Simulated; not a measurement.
System: fcc Ag. Method: PBE (plane waves, PAW).

Numerical settings: plane-wave cutoff 500 eV, 6×18×1 k mesh (along the axes of the cell as run), Fermi–Dirac smearing 0.1 eV, scalar-relativistic PAW data made under PBE.

Question: What does this level give for the surface energy of the (221) face and work function of the (221) face?

Answer: 
- surface energy of the (221) face = 0.84 J/m²
- work function of the (221) face = 4.28 eV

The slab of 18 atoms is relaxed and unreconstructed.

The computed numbers hold no vibrational or temperature effects.

Cost on a shared machine: very roughly 100 core-minutes.
